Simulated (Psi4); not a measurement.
**doublet C2H3Cl2F+ at 3 levels**

We compute a comparison of 3 runs (UB3LYP/6-31G*, UM06-2X/6-31G*, UPBE0/6-31G*) of doublet C2H3Cl2F+. 

The results are computed with Psi4 1.11.

3 further runs of the same task are left out: 3 that didn't finish.

### Step 1. The molecule

The species is C2H3Cl2F+ (8 atoms), meant as a doublet with charge +1. As SMILES of the parent species, `CC(F)(Cl)Cl`. Geometry: relaxed at PBE0-D4/def2-TZVP. That shape belongs to the parent species and isn't relaxed for this state.

Bond lengths: C1–C2 1.502 Å, C2–F3 1.348 Å, C2–Cl4 1.776 Å, C2–Cl5 1.776 Å, C1–H6 1.091 Å, C1–H7 1.091 Å, C1–H8 1.088 Å. Some angles: C1–C2–F3 110.1°, C1–C2–Cl4 111.1°, C1–C2–Cl5 111.1°, F3–C2–Cl4 107.6°, F3–C2–Cl5 107.6°, Cl4–C2–Cl5 109.3°, C2–C1–H6 108.9°, C2–C1–H7 108.9°, C2–C1–H8 110.1°, H6–C1–H7 109.8°.

### Step 2. Energy and forces at UB3LYP/6-31G(d) (spherical functions) (run 1)

calc.py

```python
import psi4

psi4.set_memory(1600000000)
psi4.set_num_threads(1)
psi4.set_output_file('output.dat', False)

geom = psi4.geometry("""
1 2
C     -0.25227844    -0.95601245     1.22132999
C      0.37681139     0.73944983    -0.96621697
F      2.87918672     1.21547184    -1.01553882
Cl    -0.43917235    -0.70430093    -3.88508794
Cl    -1.21150342     3.68534389    -0.70486784
H      0.30878125    -0.02229877     2.97064947
H      0.78404737    -2.72498507     1.01270423
H     -2.27163977    -1.34038274     1.26158116
units bohr
symmetry c1
no_reorient
no_com
""")

psi4.set_options({
    'basis': '6-31G*',
    'reference': 'uks',
    'puream': True,
    'e_convergence': 1e-09,
    'd_convergence': 1e-08,
    'scf_type': 'pk',
    'dft_radial_points': 99,
    'dft_spherical_points': 590,
    'maxiter': 100,
})

energy_value, wavefunction = psi4.gradient('B3LYP', return_wfn=True)
psi4.oeprop(wavefunction, 'LOWDIN_CHARGES', 'WIBERG_LOWDIN_INDICES', 'MULLIKEN_CHARGES')
print('gradient / Eh bohr^-1')
print(energy_value.np.round(6))
print(f'energy = {wavefunction.energy():.10f} Eh')
for k, v in sorted(psi4.core.scalar_variables().items()):
    print(f'{k:45s} {v:18.10f}')
```

Started as:

```bash
$ python calc.py
```

output.dat:

```text
[...]
  Running in c1 symmetry.
[...]
  Nuclear repulsion =  300.005224920143007
[...]
  Multiplicity = 2
[...]
  Nalpha       = 29
  Nbeta        = 28
[...]
    Number of basis functions: 84
[...]
   @UKS iter   1: -1097.68035168967435    3.56556e-01   6.67838e-03 DIIS/ADIIS
[...]
   @UKS iter  19: -1097.82872489315832   -2.95586e-12   9.45566e-09 DIIS
[...]
   @S^2 Observed:                7.537711469E-01
[...]
  @UKS Final Energy: -1097.82872489315832
   => Energetics <=
    Nuclear Repulsion Energy =            300.0052249201430072
    One-Electron Energy =               -2097.0138764681173598
    Two-Electron Energy =                 762.5771495787961385
    DFT Exchange-Correlation Energy =     -63.3972229239801877
    Empirical Dispersion Energy =           0.0000000000000000
    VV10 Nonlocal Energy =                  0.0000000000000000
    Total Energy =                      -1097.8287248931583235
[...]
  -Total Gradient:
     Atom            X                  Y                   Z
    ------   -----------------  -----------------  -----------------
       1        0.009297405601    -0.000721466365     0.003266529817
       2       -0.038942112023     0.016737656203    -0.032549495068
       3        0.009625069566    -0.001635857210     0.004600393522
       4        0.011619280702    -0.009232883728     0.016015168153
       5        0.011701155173    -0.009665447737     0.015714262683
       6       -0.002826197292    -0.000562771324    -0.003539992610
       7       -0.003424699108     0.002814505932    -0.001089323460
       8        0.002937462830     0.002271177151    -0.002427391359
[...]
```

The script printed:

```text
gradient / Eh bohr^-1
[[ 0.009297 -0.000721  0.003267]
 [-0.038942  0.016738 -0.032549]
 [ 0.009625 -0.001636  0.0046  ]
 [ 0.011619 -0.009233  0.016015]
 [ 0.011701 -0.009665  0.015714]
 [-0.002826 -0.000563 -0.00354 ]
 [-0.003425  0.002815 -0.001089]
 [ 0.002937  0.002271 -0.002427]]
energy = -1097.8287248932 Eh
CURRENT ENERGY                                  -1097.8287248932
CURRENT REFERENCE ENERGY                        -1097.8287248932
DD SOLVATION ENERGY                                 0.0000000000
DFT FUNCTIONAL TOTAL ENERGY                     -1097.8287248932
DFT TOTAL ENERGY                                -1097.8287248932
DFT VV10 ENERGY                                     0.0000000000
DFT XC ENERGY                                     -63.3972229240
GRID ELECTRONS ALPHA                               29.0000015227
GRID ELECTRONS BETA                                28.0000015334
GRID ELECTRONS TOTAL                               57.0000030561
NUCLEAR REPULSION ENERGY                          300.0052249201
ONE-ELECTRON ENERGY                             -2097.0138764681
PCM POLARIZATION ENERGY                             0.0000000000
PE ENERGY                                           0.0000000000
SCF ITERATION ENERGY                            -1097.8287248932
SCF ITERATIONS                                     19.0000000000
SCF TOTAL ENERGY                                -1097.8287248932
TWO-ELECTRON ENERGY                               762.5771495788
XC GRID RADIAL POINTS                              99.0000000000
XC GRID SPHERICAL POINTS                          590.0000000000
XC GRID TOTAL POINTS                           433415.0000000000
```

Wall time 52 s (1 thread of Intel Xeon at 2.70GHz, shared host); peak memory 0.77 GiB.

### Step 3. The energy at UM06-2X/6-31G(d) (spherical functions) (run 2)

c2h3cl2f.in

```
memory 1.6 GB

molecule system {
  1 2
  C     -0.25227844    -0.95601245     1.22132999
  C      0.37681139     0.73944983    -0.96621697
  F      2.87918672     1.21547184    -1.01553882
  Cl    -0.43917235    -0.70430093    -3.88508794
  Cl    -1.21150342     3.68534389    -0.70486784
  H      0.30878125    -0.02229877     2.97064947
  H      0.78404737    -2.72498507     1.01270423
  H     -2.27163977    -1.34038274     1.26158116
  units au
  symmetry c1
  no_reorient
  no_com
}

set {
  basis 6-31G*
  reference uks
  puream true
  e_convergence 1e-09
  d_convergence 1e-08
  scf_type pk
  dft_radial_points 99
  dft_spherical_points 590
  maxiter 100
}

result, w = energy("m06-2x", return_wfn=True)
oeprop(w, "MAYER_INDICES", "MULLIKEN_CHARGES", "LOWDIN_CHARGES")
```

Started as:

```bash
$ psi4 -i c2h3cl2f.in -o c2h3cl2f.out -n 1
```

c2h3cl2f.out:

```text
[...]
  Running in c1 symmetry.
[...]
  Nuclear repulsion =  300.005224920143007
[...]
  Multiplicity = 2
[...]
  Nalpha       = 29
  Nbeta        = 28
[...]
    Number of basis functions: 84
[...]
   @UKS iter   1: -1097.55134316924978    3.38520e-01   6.14693e-03 DIIS/ADIIS
[...]
   @UKS iter  18: -1097.67907713544741   -3.16049e-11   7.47093e-09 DIIS
[...]
   @S^2 Observed:                7.563506628E-01
[...]
  @UKS Final Energy: -1097.67907713544741
   => Energetics <=
    Nuclear Repulsion Energy =            300.0052249201430072
    One-Electron Energy =               -2096.7924569115384656
    Two-Electron Energy =                 736.4273616493737791
    DFT Exchange-Correlation Energy =     -37.3192067934257778
    Empirical Dispersion Energy =           0.0000000000000000
    VV10 Nonlocal Energy =                  0.0000000000000000
    Total Energy =                      -1097.6790771354474145
[...]
 Multipole Moments:
 ------------------------------------------------------------------------------------
     Multipole            Electronic (a.u.)      Nuclear  (a.u.)        Total (a.u.)
 ------------------------------------------------------------------------------------
 L = 1.  Multiply by 2.5417464519 to convert [e a0] to [Debye]
 Dipole X            :          1.8693538           -2.5804211           -0.7110673
 Dipole Y            :        -55.5593795           56.2299346            0.6705551
 Dipole Z            :         79.2580269          -80.3934847           -1.1354578
 Magnitude           :                                                    1.4981739
[...]
```

Wall time 75 s (1 thread of Intel Xeon at 2.70GHz, shared host); peak memory 1.1 GiB.

### Step 4. Energy and gradient at UPBE0/6-31G(d) (spherical functions) (run 3)

run.py

```python
import psi4

psi4.set_memory('1600 MB')
psi4.set_num_threads(1)
psi4.core.set_output_file('run.log', False)

molecule = psi4.geometry("""
1 2
C     -0.133500    -0.505900     0.646300
C      0.199400     0.391300    -0.511300
F      1.523600     0.643200    -0.537400
Cl    -0.232400    -0.372700    -2.055900
Cl    -0.641100     1.950200    -0.373000
H      0.163400    -0.011800     1.572000
H      0.414900    -1.442000     0.535900
H     -1.202100    -0.709300     0.667600
units angstrom
symmetry c1
""")

options = {'basis': '6-31G*', 'reference': 'uks', 'puream': True, 'e_convergence': 1e-09, 'd_convergence': 1e-08, 'scf_type': 'pk', 'dft_radial_points': 99, 'dft_spherical_points': 590, 'maxiter': 100}
psi4.set_options(options)

e, wfn = psi4.gradient("pbe0", molecule=molecule, return_wfn=True)
print('gradient / Eh bohr^-1')
print(e.np.round(6))
print(f'energy = {wfn.energy():.10f} Eh')
for k, v in sorted(psi4.core.scalar_variables().items()):
    print(f'{k:45s} {v:18.10f}')
```

Started as:

```bash
$ python run.py
```

run.log:

```text
[...]
  Running in c1 symmetry.
[...]
  Nuclear repulsion =  300.005224811808034
[...]
  Multiplicity = 2
[...]
  Nalpha       = 29
  Nbeta        = 28
[...]
    Number of basis functions: 84
[...]
   @UKS iter   1: -1097.18653533469455    3.47190e-01   6.17149e-03 ADIIS/DIIS
[...]
   @UKS iter  19: -1097.31343871601734   -6.82121e-13   3.93968e-09 DIIS
[...]
   @S^2 Observed:                7.548428980E-01
[...]
  @UKS Final Energy: -1097.31343871601734
   => Energetics <=
    Nuclear Repulsion Energy =            300.0052248118080342
    One-Electron Energy =               -2096.9330177262313555
    Two-Electron Energy =                 758.6732608164780913
    DFT Exchange-Correlation Energy =     -59.0589066180722426
    Empirical Dispersion Energy =           0.0000000000000000
    VV10 Nonlocal Energy =                  0.0000000000000000
    Total Energy =                      -1097.3134387160175720
[...]
  -Total Gradient:
     Atom            X                  Y                   Z
    ------   -----------------  -----------------  -----------------
       1        0.008217619558    -0.003756116370     0.007193630684
       2       -0.040572662298     0.015291086377    -0.030950212654
       3        0.018091389628    -0.000212491194     0.004692057198
       4        0.009916151441    -0.014335466579     0.007798668447
       5        0.007565087409    -0.000941238816     0.017514555559
       6       -0.002842604634    -0.000739812035    -0.003176647708
       7       -0.003420870295     0.002522899985    -0.000809069553
       8        0.003038236522     0.002166878557    -0.002258973414
[...]
```

Standard output:

```text
gradient / Eh bohr^-1
[[ 0.008218 -0.003756  0.007194]
 [-0.040573  0.015291 -0.03095 ]
 [ 0.018091 -0.000212  0.004692]
 [ 0.009916 -0.014335  0.007799]
 [ 0.007565 -0.000941  0.017515]
 [-0.002843 -0.00074  -0.003177]
 [-0.003421  0.002523 -0.000809]
 [ 0.003038  0.002167 -0.002259]]
energy = -1097.3134387160 Eh
CURRENT ENERGY                                  -1097.3134387160
CURRENT REFERENCE ENERGY                        -1097.3134387160
DD SOLVATION ENERGY                                 0.0000000000
DFT FUNCTIONAL TOTAL ENERGY                     -1097.3134387160
DFT TOTAL ENERGY                                -1097.3134387160
DFT VV10 ENERGY                                     0.0000000000
DFT XC ENERGY                                     -59.0589066181
GRID ELECTRONS ALPHA                               29.0000016004
GRID ELECTRONS BETA                                28.0000016113
GRID ELECTRONS TOTAL                               57.0000032116
NUCLEAR REPULSION ENERGY                          300.0052248118
ONE-ELECTRON ENERGY                             -2096.9330177262
PCM POLARIZATION ENERGY                             0.0000000000
PE ENERGY                                           0.0000000000
SCF ITERATION ENERGY                            -1097.3134387160
SCF ITERATIONS                                     19.0000000000
SCF TOTAL ENERGY                                -1097.3134387160
TWO-ELECTRON ENERGY                               758.6732608165
XC GRID RADIAL POINTS                              99.0000000000
XC GRID SPHERICAL POINTS                          590.0000000000
XC GRID TOTAL POINTS                           433415.0000000000
```

Wall time 52 s (1 thread of Intel Xeon at 2.70GHz, shared host); peak memory 0.77 GiB.

### Step 5. Overview of the runs

```
run                                 level      task   energy (Eh)  HOMO energy (eV)  LUMO energy (eV)   ⟨S²⟩  wall time
  1   UB3LYP/6-31G* (spherical functions)  gradient  -1097.828725            -15.46            -13.72  0.754       52 s
  2  UM06-2X/6-31G* (spherical functions)    energy  -1097.679077            -16.83            -13.00  0.756       75 s
  3    UPBE0/6-31G* (spherical functions)  gradient  -1097.313439            -15.69            -13.58  0.755       52 s
```

### Step 6. Results

| quantity | value |
| --- | --- |
| run 3: total energy | -1097.31344 Eh |
| run 3: HOMO energy (highest over α and β) | -15.69 eV |
| run 3: LUMO energy (lowest over α and β) | -13.58 eV |
| run 3: ⟨S²⟩ | 0.755 |
| run 3: largest force on an atom | 2.739 eV/Å |

**Reading.** Totals of different functionals can't be ranked against each other. All runs together took 3 min, the longest 75 s.
